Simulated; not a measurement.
Job for the program: U-B3LYP/def2-TZVPP on H2P (SMILES [PH2]), 2S+1 = 2.

Input:
```yaml
crystal:
  periodic: [false, false, false]
  atoms:
    - {symbol: P, position_ang: [-0.00041707, 0.11625513, -0.00000000]}
    - {symbol: H, position_ang: [-1.01809221, -0.87801709, 0.00000000]}
    - {symbol: H, position_ang: [1.02436569, -0.87068977, 0.00000000]}
basis:
  gaussian:
    orbitals: def2-TZVPP
hamiltonian:
  xc: {name: B3LYP}
magnetization: {spin_polarized: true, initial_magnetization: 1}
accuracy: high
phonons: {}
```

The head of its log:

```
WARN dft: RAYON_NUM_THREADS=1 ignored (pool sized by the plan → 1); use --threads N
Functional definition: B3LYP
integrals: 0.05 GiB planned
1155 factors; integrals over basis functions are off by at most 2.2e-9 eV
mean field: 0.26 GiB planned
mean field evaluation 1: about -9320.5310 eV, gradient 7.4e0 eV
mean field evaluation 2: about -9320.8010 eV, gradient 4.7e0 eV
```

Question: What total energy does the run end on?

Answer: -342.5378 hartree.
